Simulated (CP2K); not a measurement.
# C2H7Al (SMILES [CH3][AlH][CH3]) at revPBE-D3(BJ)/TZV2P-MOLOPT-PBE-GTH (core potential)

Aim: the energy change on altering one bond length of C2H7Al at revPBE-D3(BJ)/TZV2P-MOLOPT-PBE-GTH (core potential), from 2 runs. 

The calculation is run with CP2K 2026.2.

## Step 1: The structure to begin with

C2H7Al has 10 atoms, charge 0, and is taken as a singlet. SMILES: `[CH3][AlH][CH3]`. Geometry: relaxed at PBE0-D4/def2-TZVP.

Bond lengths: C1–Al2 1.954 Å, Al2–C3 1.954 Å, C1–H4 1.095 Å, C1–H5 1.092 Å, C1–H6 1.096 Å, Al2–H7 1.595 Å, C3–H8 1.093 Å, C3–H9 1.095 Å, C3–H10 1.096 Å. Some angles: C1–Al2–C3 121.2°, C1–Al2–H7 120.2°, C3–Al2–H7 118.5°, Al2–C1–H4 111.1°, Al2–C1–H5 113.4°, Al2–C1–H6 110.4°, Al2–C3–H8 113.4°, Al2–C3–H9 111.0°, Al2–C3–H10 110.5°, H4–C1–H5 108.0°.

## Step 2: A single-point energy at revPBE-D3(BJ)/TZV2P-MOLOPT-PBE-GTH (core potential)

run.inp reads:

```
&GLOBAL
 PROJECT run
 RUN_TYPE ENERGY
 PRINT_LEVEL MEDIUM
&END GLOBAL

&FORCE_EVAL
 METHOD QS
 &DFT
  BASIS_SET_FILE_NAME BASIS_MOLOPT_UZH
  POTENTIAL_FILE_NAME POTENTIAL_UZH
  # Quickstep
  &QS
   METHOD GPW
   EPS_DEFAULT 1.0E-10
  &END QS
  &MGRID
   CUTOFF 400
   REL_CUTOFF 50
   NGRIDS 4
  &END MGRID
  # isolated system
  &POISSON
   PERIODIC NONE
   POISSON_SOLVER WAVELET
  &END POISSON
  # SCF settings
  &SCF
   SCF_GUESS ATOMIC
   EPS_SCF 1.0E-06
   MAX_SCF 150
   ADDED_MOS 10
   &DIAGONALIZATION
    ALGORITHM STANDARD
   &END DIAGONALIZATION
   &MIXING
    METHOD BROYDEN_MIXING
    ALPHA 0.3
    NBUFFER 8
   &END MIXING
  &END SCF
  # exchange and correlation
  &XC
   &XC_FUNCTIONAL
    &PBE
     PARAMETRIZATION REVPBE
    &END PBE
   &END XC_FUNCTIONAL
   &VDW_POTENTIAL
    POTENTIAL_TYPE PAIR_POTENTIAL
    &PAIR_POTENTIAL
     TYPE DFTD3(BJ)
     PARAMETER_FILE_NAME dftd3.dat
     REFERENCE_FUNCTIONAL revPBE
     R_CUTOFF 15
    &END PAIR_POTENTIAL
   &END VDW_POTENTIAL
  &END XC
  &PRINT
   &MOMENTS
    PERIODIC F
    REFERENCE COM
    MAX_MOMENT 1
   &END MOMENTS
   &MO ON
    ENERGIES T
    OCCUPATION_NUMBERS T
    NDIGITS 6
    &EACH
     QS_SCF 0
    &END EACH
    ADD_LAST NUMERIC
   &END MO
   &HIRSHFELD OFF
   &END HIRSHFELD
  &END PRINT
 &END DFT
 # structure
 &SUBSYS
  # vacuum box
  &CELL
   ABC 13.8 13.8 13.8
   PERIODIC NONE
  &END CELL
  &COORD
   C     -1.219100     0.923600    -0.783300
   Al     0.496800     0.021800    -0.536400
   C      0.903900    -0.949000     1.109700
   H     -2.054000     0.233200    -0.621200
   H     -1.337000     1.368500    -1.773800
   H     -1.340300     1.723700    -0.043600
   H      1.605700     0.078800    -1.681200
   H      0.069000    -0.980000     1.814000
   H      1.201900    -1.980900     0.894300
   H      1.756300    -0.490900     1.624500
  &END COORD
  &TOPOLOGY
   &CENTER_COORDINATES
   &END CENTER_COORDINATES
  &END TOPOLOGY
  &KIND C
   BASIS_SET TZV2P-MOLOPT-PBE-GTH-q4
   POTENTIAL GTH-PBE-q4
  &END KIND
  &KIND Al
   BASIS_SET TZV2P-MOLOPT-PBE-GTH-q3
   POTENTIAL GTH-PBE-q3
  &END KIND
  &KIND H
   BASIS_SET TZV2P-MOLOPT-PBE-GTH-q1
   POTENTIAL GTH-PBE-q1
  &END KIND
 &END SUBSYS
&END FORCE_EVAL
```

Launch:

```console
$ OMP_NUM_THREADS=1 cp2k.psmp run.inp > run.out
```

The program printed (excerpt; [...] marks lines left out):

```text
CP2K| version string:                                       CP2K version 2026.2
[...]
 GLOBAL| Method name                                                        CP2K
[...]
 GLOBAL| Run type                                                         ENERGY
[...]
 DFT| Spin restricted Kohn-Sham (RKS) calculation                            RKS
 DFT| Multiplicity                                                             1
[...]
 DFT| Charge                                                                   0
[...]
 FUNCTIONAL| PBE:
[...]
 QS| Method:                                                                 GPW
[...]
 QS| Density cutoff [a.u.]:                                                200.0
[...]
 QS| Relative density cutoff [a.u.]:                                        25.0
[...]
                             - Atoms:                                         10
[...]
                             - Spherical basis functions:                    185
[...]
 Number of electrons:                                                         18
[...]
     1 NoMix/Diag. 0.30E+00    6.4     1.57907934       -16.9740999018 -1.70E+01
[...]
    23 Broy./Diag. 0.30E+00    6.7     0.00000099       -17.6303582861 -1.63E-06
  *** SCF run converged in    23 steps ***
[...]
  Overlap energy of the core charge distribution:               0.00000170191182
  Self energy of the core charge distribution:                -42.14932907797279
  Core Hamiltonian energy:                                     13.04783313171530
  Hartree energy:                                              18.30448498988676
  Exchange-correlation energy:                                 -6.82007842070422
  Dispersion energy:                                           -0.01327061096837
  Total energy:                                               -17.63035828613150
[...]
                     Mulliken Population Analysis
 #  Atom  Element  Kind  Atomic population                           Net charge
       1     C        1          4.152378                             -0.152378
       2     Al       2          2.491495                              0.508505
       3     C        1          4.148018                             -0.148018
       4     H        3          1.013431                             -0.013431
       5     H        3          1.001309                             -0.001309
       6     H        3          1.015237                             -0.015237
       7     H        3          1.142876                             -0.142876
       8     H        3          1.006643                             -0.006643
       9     H        3          1.012766                             -0.012766
      10     H        3          1.015846                             -0.015846
 # Total charge                             18.000000                  0.000000
[...]
  Dipole moment [Debye]
    X= -0.5047609E+00 Y= -0.2504962E-01 Z=  0.5216957E+00  Total=      0.7263453
 ENERGY| Total FORCE_EVAL ( QS ) energy [hartree]            -17.630358286131500
[...]
```

It took 2.7 min on 1 thread of Arm Neoverse V1, shared host; peak memory 3.7 GiB.

## Step 3: The distorted shape at the same level

job.inp reads:

```
&FORCE_EVAL
 METHOD Quickstep
 &DFT
  BASIS_SET_FILE_NAME BASIS_MOLOPT_UZH
  POTENTIAL_FILE_NAME POTENTIAL_UZH
  CHARGE 0
  MULTIPLICITY 1
  &QS
   METHOD GPW
   EPS_DEFAULT 1.0E-10
  &END
  ! plane-wave cutoff in Ry
  &MGRID
   CUTOFF 400
   REL_CUTOFF 50
   NGRIDS 4
  &END
  ! no periodic images
  &POISSON
   PERIODIC NONE
   POISSON_SOLVER WAVELET
  &END
  ! self-consistent field
  &SCF
   SCF_GUESS ATOMIC
   EPS_SCF 1.0E-06
   MAX_SCF 80
   ADDED_MOS 5
   &DIAGONALIZATION
    ALGORITHM STANDARD
   &END
   &MIXING
    METHOD PULAY_MIXING
    ALPHA 0.2
    NBUFFER 8
   &END
  &END
  &XC
   &XC_FUNCTIONAL
    &PBE
     PARAMETRIZATION REVPBE
    &END
   &END
   &VDW_POTENTIAL
    POTENTIAL_TYPE PAIR_POTENTIAL
    &PAIR_POTENTIAL
     TYPE DFTD3(BJ)
     PARAMETER_FILE_NAME dftd3.dat
     REFERENCE_FUNCTIONAL revPBE
     R_CUTOFF 15
    &END
   &END
  &END
  ! extra output
  &PRINT
   &MOMENTS
    PERIODIC F
    REFERENCE COM
    MAX_MOMENT 1
   &END
   &MO ON
    ENERGIES T
    OCCUPATION_NUMBERS T
    NDIGITS 6
    &EACH
     QS_SCF 0
    &END
    ADD_LAST NUMERIC
   &END
   &HIRSHFELD OFF
   &END
  &END
 &END
 ! atoms, cell and kinds
 &SUBSYS
  ! box in angstrom
  &CELL
   ABC [angstrom] 13.9 13.9 13.9
   PERIODIC NONE
  &END
  &COORD
   C     -1.263808     1.078412    -0.750984
   Al     0.452092     0.176612    -0.504084
   C      0.859192    -0.794188     1.142016
   H     -2.098708     0.388012    -0.588884
   H     -1.381708     1.523312    -1.741484
   H     -1.385008     1.878512    -0.011284
   H      1.560992     0.233612    -1.648884
   H      0.024292    -0.825188     1.846316
   H      1.201900    -1.980900     0.894300
   H      1.711592    -0.336088     1.656816
  &END
  &TOPOLOGY
   &CENTER_COORDINATES
   &END
  &END
  &KIND C
   BASIS_SET TZV2P-MOLOPT-PBE-GTH-q4
   POTENTIAL GTH-PBE-q4
  &END
  &KIND Al
   BASIS_SET TZV2P-MOLOPT-PBE-GTH-q3
   POTENTIAL GTH-PBE-q3
  &END
  &KIND H
   BASIS_SET TZV2P-MOLOPT-PBE-GTH-q1
   POTENTIAL GTH-PBE-q1
  &END
 &END
&END

&GLOBAL
 PROJECT_NAME job
 RUN_TYPE ENERGY
 PRINT_LEVEL MEDIUM
&END
```

Launch:

```console
$ OMP_NUM_THREADS=1 cp2k.psmp -i job.inp > job.out 2>&1
```

The program printed (excerpt; [...] marks lines left out):

```text
CP2K| version string:                                       CP2K version 2026.2
[...]
 GLOBAL| Method name                                                        CP2K
[...]
 GLOBAL| Run type                                                         ENERGY
[...]
 DFT| Spin restricted Kohn-Sham (RKS) calculation                            RKS
 DFT| Multiplicity                                                             1
[...]
 DFT| Charge                                                                   0
[...]
 FUNCTIONAL| PBE:
[...]
 QS| Method:                                                                 GPW
[...]
 QS| Density cutoff [a.u.]:                                                200.0
[...]
 QS| Relative density cutoff [a.u.]:                                        25.0
[...]
                             - Atoms:                                         10
[...]
                             - Spherical basis functions:                    185
[...]
 Number of electrons:                                                         18
[...]
     1 NoMix/Diag. 0.20E+00    6.9     1.57707099       -16.9574789071 -1.70E+01
[...]
    20 Pulay/Diag. 0.20E+00    6.6     0.00000026       -17.6195791311 -1.50E-07
  *** SCF run converged in    20 steps ***
[...]
  Overlap energy of the core charge distribution:               0.00000142676100
  Self energy of the core charge distribution:                -42.14932907797279
  Core Hamiltonian energy:                                     12.90976475469080
  Hartree energy:                                              18.40423370379944
  Exchange-correlation energy:                                 -6.77099780531187
  Dispersion energy:                                           -0.01325213308236
  Total energy:                                               -17.61957913111577
[...]
  Dipole moment [Debye]
    X= -0.5461107E+00 Y=  0.8810986E-01 Z=  0.5375923E+00  Total=      0.7713662
 ENERGY| Total FORCE_EVAL ( QS ) energy [hartree]            -17.619579131115767
[...]
```

Run time: 2.3 min. Hardware: 1 thread of Arm Neoverse V1, shared host; peak memory 3.5 GiB.

## Step 4: Summary of results

At revPBE-D3(BJ)/TZV2P-MOLOPT-PBE-GTH (core potential):

| quantity | value |
| --- | --- |
| first shape: total energy | -17.63036 Eh |
| first shape: dipole moment | 0.73 D |
| first shape: HOMO energy | -6.41 eV |
| first shape: LUMO energy | -1.46 eV |
| first shape: HOMO–LUMO gap | 4.94 eV |
| first shape: dispersion energy | -34.84 kJ/mol |
| distorted shape: total energy | -17.61958 Eh |
| distorted shape: dipole moment | 0.77 D |
| distorted shape: HOMO energy | -6.43 eV |
| distorted shape: LUMO energy | -1.48 eV |
| distorted shape: HOMO–LUMO gap | 4.95 eV |
| distorted shape: dispersion energy | -34.79 kJ/mol |
| energy change with the C3–H9 bond stretched from 1.095 to 1.260 Å | 0.293 eV |

In words: With the C3–H9 bond stretched from 1.095 to 1.260 Å the energy rises by 0.29 eV (6.8 kcal/mol). The first shape isn't relaxed at this level, so the change isn't measured from a minimum.
